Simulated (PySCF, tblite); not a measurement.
# COP−: changes of charge

Wanted: changes of charge for COP− (`[O-]C#P`).

Computed with tblite 0.8.0 and PySCF 2.14.0 and routines of our own; the level stands in each step. Atoms count from 0.

## (1) The system as given

3 atoms, charge -1, multiplicity 1; geometry from: start built from the parent or by distance geometry.

## (2) Geometry optimisation with GFN2-xTB

The job: settings as JSON, then the geometry in Å.

```
{"job": {"kind": "relax", "xc": "GFN2-xTB", "basis": "xTB"}, "charge": -1, "multiplicity": 1}
O     -1.394300     0.140100    -0.005300
C     -0.076800     0.118500    -0.023000
P      1.494200     0.046700     0.003200
```

On the command line:

```bash
$ OMP_NUM_THREADS=1 python redox_run.py task.json out
```

One launch serves the whole session: the jobs run in the order shown.

Output:

```text
step      E/eV     max force
  0    -242.19418    6.841
  1    -242.26552   10.760
  2    -242.64657    2.264
  3    -242.68187    0.613
  4    -242.68401    0.163
  5    -242.68423    0.084
  6    -242.68462    0.113
  7    -242.68483    0.092
  8    -242.68487    0.026
  9    -242.68487    0.002
```

The steps of the relaxation:

| step | energy from step 0 (eV) | largest force (eV/Å) |
| --- | --- | --- |
| 0 | 0.0000 | 6.8412 |
| 1 | -0.0713 | 10.7596 |
| 2 | -0.4524 | 2.2641 |
| 3 | -0.4877 | 0.6130 |
| 4 | -0.4898 | 0.1633 |
| 5 | -0.4901 | 0.0835 |
| 6 | -0.4904 | 0.1135 |
| 7 | -0.4907 | 0.0925 |
| 8 | -0.4907 | 0.0260 |
| 9 | -0.4907 | 0.0020 |

Close pairs (by a distance rule), those that changed most:

| bond | before (Å) | after (Å) | change (Å) |
| --- | --- | --- | --- |
| O0–C1 | 1.318 | 1.191 | -0.126 |
| C1–P2 | 1.573 | 1.580 | +0.007 |

The final coordinates are the input of the step that follows.

## (3) Infrared spectrum with GFN2-xTB

The job: settings as JSON, then the geometry in Å.

```
{"job": {"kind": "ir", "xc": "GFN2-xTB", "basis": "xTB"}, "charge": -1, "multiplicity": 1}
O     -1.312642     0.145664    -0.013506
C     -0.121856     0.106044    -0.008834
P      1.457460     0.053622    -0.002766
```

Output:

```text
mode    cm-1     km/mol
  1     391.1     36.28
  2     391.1     36.26
  3     955.6     35.65
  4    2040.4   1350.89
ZPE 22.598  H(298)-E 33.061  G(298)-E -36.894 kJ/mol  S 234.63 J/(mol K)
```

Which atoms move in the most intense modes:

| cm⁻¹ | km/mol | atoms |
| --- | --- | --- |
| 391 | 36.3 | C1 76 %, O0 19 % |
| 391 | 36.3 | C1 76 %, O0 19 % |
| 956 | 35.6 | O0 51 %, P2 43 % |
| 2040 | 1350.9 | C1 74 %, O0 22 % |

## (4) Optimising the geometry at PBE0-D3(BJ)/ma-def2-SVP

The job: settings as JSON, then the geometry in Å.

```
{"job": {"xc": "PBE0", "basis": "ma-def2-SVP", "d3": "d3bj", "grid": 1, "kind": "geom"}, "charge": -1, "multiplicity": 1}
O     -1.312642     0.145664    -0.013506
C     -0.121856     0.106044    -0.008834
P      1.457460     0.053622    -0.002766
```

Output:

```text
step   0  E = -454.28256030  max force = 0.042831
step   1  E = -454.28430161  max force = 0.012740
step   2  E = -454.28441622  max force = 0.001349
step   3  E = -454.28441797  max force = 0.000037
optimisation converged
```

Wall time 3.9 s (1 thread of Arm Neoverse N1, shared host).

Relaxation path:

| step | energy from step 0 (eV) | largest force component (eV/Å) |
| --- | --- | --- |
| 0 | 0.0000 | 2.2025 |
| 1 | -0.0474 | 0.6551 |
| 2 | -0.0505 | 0.0694 |
| 3 | -0.0505 | 0.0019 |

Distances of close pairs at the start and the end, largest changes first:

| bond | before (Å) | after (Å) | change (Å) |
| --- | --- | --- | --- |
| C1–P2 | 1.580 | 1.626 | +0.046 |
| O0–C1 | 1.191 | 1.197 | +0.005 |

The final coordinates are the input of the step that follows.

| at the end point | value |
| --- | --- |
| point group (found at 0.08 Å tolerance) | Cinfv |
| rotational constants (GHz, main isotopes) | 5.725, 5.725 |

## (5) Harmonic vibrations (COP−): PBE0-D3(BJ)/ma-def2-SVP

The job: settings as JSON, then the geometry in Å.

```
{"job": {"xc": "PBE0", "basis": "ma-def2-SVP", "d3": "d3bj", "grid": 2, "kind": "hessian"}, "charge": -1, "multiplicity": 1}
O     -1.331902     0.145999    -0.012041
C     -0.135620     0.106484    -0.007455
P      1.489369     0.052817    -0.001218
```

Output:

```text
coarse grid: 3800 points
cycle   1  E = -454.1434885705  dE =  2.898e-01  |g| = 5.942e-01  |ddm| = 2.285e+00
cycle   2  E = -453.8272371410  dE =  3.163e-01  |g| = 1.359e+00  |ddm| = 1.505e+00
cycle   3  E = -454.2109358082  dE = -3.837e-01  |g| = 2.085e-01  |ddm| = 1.142e+00
cycle   4  E = -454.2227529456  dE = -1.182e-02  |g| = 9.589e-02  |ddm| = 3.713e-01
cycle   5  E = -454.2253422304  dE = -2.589e-03  |g| = 3.448e-02  |ddm| = 1.293e-01
cycle   6  E = -454.2257102450  dE = -3.680e-04  |g| = 3.399e-03  |ddm| = 4.160e-02
cycle   7  E = -454.2257141192  dE = -3.874e-06  |g| = 1.654e-04  |ddm| = 4.551e-03
final grid: 34344 points
cycle   8  E = -454.2844058730  dE =  3.496e-06  |g| = 8.504e-03  |ddm| = 2.884e-02
cycle   9  E = -454.2843702270  dE =  3.565e-05  |g| = 1.611e-02  |ddm| = 1.521e-02
cycle  10  E = -454.2844192127  dE = -4.899e-05  |g| = 1.342e-03  |ddm| = 1.017e-02
cycle  11  E = -454.2844196934  dE = -4.807e-07  |g| = 5.338e-04  |ddm| = 2.009e-03
cycle  12  E = -454.2844197864  dE = -9.301e-08  |g| = 1.356e-05  |ddm| = 5.958e-04
cycle  13  E = -454.2844197865  dE = -7.299e-11  |g| = 3.079e-06  |ddm| = 3.905e-05
converged SCF energy = -454.2844197865

mode    cm-1
  1     499.9
  2     499.9
  3     834.6
  4    1912.4
ZPE 22.411  H(298)-E 32.448  G(298)-E -36.847 kJ/mol  S 232.41 J/(mol K)
```

It took 12 s on 1 thread of Arm Neoverse N1, shared host; peak memory 0.66 GiB.

Zero-point energy 22.41 kJ/mol (xTB gave 22.60).

## (6) Single point (COP−): PBE0-D3(BJ)/ma-def2-TZVP

Geometry: PBE0-D3(BJ)/ma-def2-SVP.

The job: settings as JSON, then the geometry in Å.

```
{"job": {"kind": "sp", "xc": "PBE0", "basis": "ma-def2-TZVP", "d3": "d3bj", "grid": 2}, "charge": -1, "multiplicity": 1}
O     -1.331902     0.145999    -0.012041
C     -0.135620     0.106484    -0.007455
P      1.489369     0.052817    -0.001218
```

Output:

```text
coarse grid: 3800 points
cycle   1  E = -454.4320761839  dE =  3.161e-01  |g| = 6.540e-01  |ddm| = 1.609e+00
cycle   2  E = -454.0560922754  dE =  3.760e-01  |g| = 1.480e+00  |ddm| = 1.360e+00
cycle   3  E = -454.5104310776  dE = -4.543e-01  |g| = 2.250e-01  |ddm| = 1.060e+00
cycle   4  E = -454.5238013179  dE = -1.337e-02  |g| = 1.030e-01  |ddm| = 2.822e-01
cycle   5  E = -454.5261508190  dE = -2.350e-03  |g| = 4.837e-02  |ddm| = 1.038e-01
cycle   6  E = -454.5267941555  dE = -6.433e-04  |g| = 8.671e-03  |ddm| = 4.350e-02
cycle   7  E = -454.5268178163  dE = -2.366e-05  |g| = 5.122e-04  |ddm| = 8.826e-03
cycle   8  E = -454.5268179038  dE = -8.749e-08  |g| = 7.185e-05  |ddm| = 9.445e-04
final grid: 34344 points
cycle   9  E = -454.5254565163  dE = -3.746e-06  |g| = 8.513e-03  |ddm| = 2.597e-02
cycle  10  E = -454.5254253143  dE =  3.120e-05  |g| = 1.521e-02  |ddm| = 1.076e-02
cycle  11  E = -454.5254689708  dE = -4.366e-05  |g| = 1.131e-03  |ddm| = 7.351e-03
cycle  12  E = -454.5254692645  dE = -2.937e-07  |g| = 1.110e-04  |ddm| = 1.118e-03
cycle  13  E = -454.5254692600  dE =  4.486e-09  |g| = 1.738e-04  |ddm| = 2.345e-04
cycle  14  E = -454.5254692688  dE = -8.784e-09  |g| = 1.178e-05  |ddm| = 1.267e-04
converged SCF energy = -454.5254692688
```

Run time: 1.9 s. Hardware: 1 thread of Arm Neoverse N1, shared host.

## (7) Single point (COP radical): PBE0-D3(BJ)/ma-def2-TZVP

Geometry: PBE0-D3(BJ)/ma-def2-SVP, that of another charge or spin state.

The job: settings as JSON, then the geometry in Å.

```
{"job": {"kind": "sp", "xc": "PBE0", "basis": "ma-def2-TZVP", "d3": "d3bj", "grid": 2}, "charge": 0, "multiplicity": 2}
O     -1.331902     0.145999    -0.012041
C     -0.135620     0.106484    -0.007455
P      1.489369     0.052817    -0.001218
```

Output:

```text
final grid: 34344 points
cycle   1  E = -454.4163919380  dE = -2.347e-02  |g| = 1.534e-01  |ddm| = 4.668e-01
cycle   2  E = -454.4142875170  dE =  2.104e-03  |g| = 1.698e-01  |ddm| = 3.077e-01
cycle   3  E = -454.4263838402  dE = -1.210e-02  |g| = 7.686e-02  |ddm| = 1.403e-01
cycle   4  E = -454.4284383560  dE = -2.055e-03  |g| = 1.066e-02  |ddm| = 3.572e-02
cycle   5  E = -454.4284869219  dE = -4.857e-05  |g| = 7.777e-03  |ddm| = 1.388e-02
cycle   6  E = -454.4285252648  dE = -3.834e-05  |g| = 1.514e-03  |ddm| = 6.066e-03
cycle   7  E = -454.4285299249  dE = -4.660e-06  |g| = 5.051e-04  |ddm| = 3.609e-03
cycle   8  E = -454.4285305829  dE = -6.580e-07  |g| = 1.849e-04  |ddm| = 1.213e-03
cycle   9  E = -454.4285306648  dE = -8.187e-08  |g| = 6.796e-05  |ddm| = 4.538e-04
cycle  10  E = -454.4285306755  dE = -1.074e-08  |g| = 1.656e-05  |ddm| = 2.015e-04
cycle  11  E = -454.4285306765  dE = -9.683e-10  |g| = 5.705e-06  |ddm| = 6.635e-05
converged SCF energy = -454.4285306765
```

Run time: 3.6 s. Hardware: 1 thread of Arm Neoverse N1, shared host.

## (8) Optimising the geometry with GFN2-xTB

This step treats COP radical, labelled `O=C=[P]` (the label fixes atoms and charge, not where charge and spin sit).

The job: settings as JSON, then the geometry in Å.

```
{"job": {"kind": "relax", "xc": "GFN2-xTB", "basis": "xTB"}, "charge": 0, "multiplicity": 2}
O     -1.315700     0.139900    -0.017300
C     -0.146300     0.115100    -0.030500
P      1.506800     0.045200     0.002000
```

Output:

```text
step      E/eV     max force
  0    -235.24942    1.282
  1    -235.26589    0.808
  2    -235.26544    0.883
  3    -235.26958    0.080
  4    -235.26972    0.073
  5    -235.27037    0.001
```

The steps of the relaxation:

| step | energy from step 0 (eV) | largest force (eV/Å) |
| --- | --- | --- |
| 0 | 0.0000 | 1.2815 |
| 1 | -0.0165 | 0.8077 |
| 2 | -0.0160 | 0.8830 |
| 3 | -0.0202 | 0.0804 |
| 4 | -0.0203 | 0.0734 |
| 5 | -0.0210 | 0.0014 |

Distances of close pairs at the start and the end, largest changes first:

| bond | before (Å) | after (Å) | change (Å) |
| --- | --- | --- | --- |
| C1–P2 | 1.655 | 1.626 | -0.029 |
| O0–C1 | 1.170 | 1.167 | -0.003 |

The next job starts from the end point, and lists it.

## (9) Harmonic vibrations with GFN2-xTB

The job: settings as JSON, then the geometry in Å.

```
{"job": {"kind": "ir", "xc": "GFN2-xTB", "basis": "xTB"}, "charge": 0, "multiplicity": 2}
O     -1.304154     0.144962    -0.025225
C     -0.138080     0.105401    -0.016603
P      1.487044     0.049861    -0.003993
```

Output:

```text
mode    cm-1     km/mol
  1     346.8     14.17
  2     346.8     14.17
  3     889.9      6.14
  4    2037.4    831.19
ZPE 21.658  H(298)-E 32.399  G(298)-E -39.830 kJ/mol  S 242.26 J/(mol K)
```

The strongest bands and the atoms that carry them (share of the mass-weighted mode):

| cm⁻¹ | km/mol | atoms |
| --- | --- | --- |
| 347 | 14.2 | C1 76 %, O0 19 % |
| 347 | 14.2 | C1 76 %, O0 19 % |
| 890 | 6.1 | P2 46 %, O0 43 %, C1 11 % |
| 2037 | 831.2 | C1 68 %, O0 30 % |

## (10) Geometry optimisation at PBE0-D3(BJ)/ma-def2-SVP

This step treats COP radical, labelled `O=C=[P]` (the label fixes atoms and charge, not where charge and spin sit).

The job: settings as JSON, then the geometry in Å.

```
{"job": {"xc": "PBE0", "basis": "ma-def2-SVP", "d3": "d3bj", "grid": 1, "kind": "geom"}, "charge": 0, "multiplicity": 2}
O     -1.304154     0.144962    -0.025225
C     -0.138080     0.105401    -0.016603
P      1.487044     0.049861    -0.003993
```

Output:

```text
step   0  E = -454.18551490  max force = 0.031919
step   1  E = -454.18642522  max force = 0.006658
step   2  E = -454.18648406  max force = 0.000627
step   3  E = -454.18648476  max force = 0.000108
optimisation converged
```

Run time: 5.6 s. Hardware: 1 thread of Arm Neoverse N1, shared host.

Along the way:

| step | energy from step 0 (eV) | largest force component (eV/Å) |
| --- | --- | --- |
| 0 | 0.0000 | 1.6413 |
| 1 | -0.0248 | 0.3424 |
| 2 | -0.0264 | 0.0322 |
| 3 | -0.0264 | 0.0056 |

Distances of close pairs at the start and the end, largest changes first:

| bond | before (Å) | after (Å) | change (Å) |
| --- | --- | --- | --- |
| C1–P2 | 1.626 | 1.665 | +0.039 |
| O0–C1 | 1.167 | 1.161 | -0.006 |

The final coordinates are the input of the step that follows.

| at the end point | value |
| --- | --- |
| point group (found at 0.08 Å tolerance) | Cinfv |
| rotational constants (GHz, main isotopes) | 5.683, 5.683 |
| dipole moment (D) | 0.76 |
| ⟨S²⟩ | 0.757 |

## (11) Harmonic vibrations (COP radical, O=C=[P]): PBE0-D3(BJ)/ma-def2-SVP

The job: settings as JSON, then the geometry in Å.

```
{"job": {"xc": "PBE0", "basis": "ma-def2-SVP", "d3": "d3bj", "grid": 2, "kind": "hessian"}, "charge": 0, "multiplicity": 2}
O     -1.313268     0.143695    -0.025752
C     -0.152995     0.105814    -0.015940
P      1.510792     0.051539    -0.003716
```

Output:

```text
coarse grid: 3800 points
cycle   1  E = -454.0638940714  dE =  3.962e-01  |g| = 3.868e-01  |ddm| = 1.629e+00
cycle   2  E = -453.6922307502  dE =  3.717e-01  |g| = 1.030e+00  |ddm| = 9.400e-01
cycle   3  E = -454.1246566634  dE = -4.324e-01  |g| = 5.689e-02  |ddm| = 6.958e-01
cycle   4  E = -454.1247056022  dE = -4.894e-05  |g| = 5.829e-02  |ddm| = 1.367e-01
cycle   5  E = -454.1270326492  dE = -2.327e-03  |g| = 6.067e-03  |ddm| = 7.294e-02
cycle   6  E = -454.1270791158  dE = -4.647e-05  |g| = 2.268e-03  |ddm| = 1.285e-02
cycle   7  E = -454.1270920238  dE = -1.291e-05  |g| = 9.493e-04  |ddm| = 8.279e-03
cycle   8  E = -454.1270940410  dE = -2.017e-06  |g| = 2.940e-04  |ddm| = 2.918e-03
final grid: 34344 points
cycle   9  E = -454.1864642343  dE =  4.739e-06  |g| = 6.743e-03  |ddm| = 2.123e-02
cycle  10  E = -454.1864076145  dE =  5.662e-05  |g| = 1.396e-02  |ddm| = 1.277e-02
cycle  11  E = -454.1864811702  dE = -7.356e-05  |g| = 1.120e-03  |ddm| = 8.767e-03
cycle  12  E = -454.1864819492  dE = -7.790e-07  |g| = 3.180e-04  |ddm| = 1.674e-03
cycle  13  E = -454.1864820261  dE = -7.693e-08  |g| = 8.633e-05  |ddm| = 4.113e-04
cycle  14  E = -454.1864820499  dE = -2.378e-08  |g| = 1.896e-05  |ddm| = 3.746e-04
cycle  15  E = -454.1864820515  dE = -1.592e-09  |g| = 5.273e-06  |ddm| = 1.137e-04
cycle  16  E = -454.1864820516  dE = -7.844e-11  |g| = 1.748e-06  |ddm| = 2.455e-05
converged SCF energy = -454.1864820516

mode    cm-1
  1     409.4
  2     462.1
  3     762.8
  4    2046.9
ZPE 22.018  H(298)-E 32.386  G(298)-E -39.182 kJ/mol  S 240.04 J/(mol K)
```

It took 24 s on 1 thread of Arm Neoverse N1, shared host; peak memory 0.7 GiB.

Zero-point energy 22.02 kJ/mol (xTB gave 21.66).

## (12) Single point (COP−): PBE0-D3(BJ)/ma-def2-TZVP

Geometry: PBE0-D3(BJ)/ma-def2-SVP, that of another charge or spin state.

The job: settings as JSON, then the geometry in Å.

```
{"job": {"kind": "sp", "xc": "PBE0", "basis": "ma-def2-TZVP", "d3": "d3bj", "grid": 2}, "charge": -1, "multiplicity": 1}
O     -1.313268     0.143695    -0.025752
C     -0.152995     0.105814    -0.015940
P      1.510792     0.051539    -0.003716
```

Output:

```text
coarse grid: 3800 points
cycle   1  E = -454.4369773309  dE =  3.378e-01  |g| = 6.296e-01  |ddm| = 1.617e+00
cycle   2  E = -454.1897029721  dE =  2.473e-01  |g| = 1.284e+00  |ddm| = 1.204e+00
cycle   3  E = -454.5061083147  dE = -3.164e-01  |g| = 2.322e-01  |ddm| = 8.705e-01
cycle   4  E = -454.5210699050  dE = -1.496e-02  |g| = 9.391e-02  |ddm| = 2.747e-01
cycle   5  E = -454.5231108341  dE = -2.041e-03  |g| = 4.033e-02  |ddm| = 9.611e-02
cycle   6  E = -454.5235709518  dE = -4.601e-04  |g| = 6.879e-03  |ddm| = 3.818e-02
cycle   7  E = -454.5235859544  dE = -1.500e-05  |g| = 3.071e-04  |ddm| = 7.473e-03
cycle   8  E = -454.5235859880  dE = -3.358e-08  |g| = 6.721e-05  |ddm| = 6.834e-04
final grid: 34344 points
cycle   9  E = -454.5227440496  dE = -4.747e-06  |g| = 8.748e-03  |ddm| = 2.566e-02
cycle  10  E = -454.5227132897  dE =  3.076e-05  |g| = 1.533e-02  |ddm| = 1.086e-02
cycle  11  E = -454.5227571680  dE = -4.388e-05  |g| = 1.064e-03  |ddm| = 7.417e-03
cycle  12  E = -454.5227574417  dE = -2.737e-07  |g| = 9.202e-05  |ddm| = 1.115e-03
cycle  13  E = -454.5227574422  dE = -4.962e-10  |g| = 8.429e-05  |ddm| = 1.365e-04
converged SCF energy = -454.5227574422
```

It took 1.9 s on 1 thread of Arm Neoverse N1, shared host.

[end of part 1 of 3]
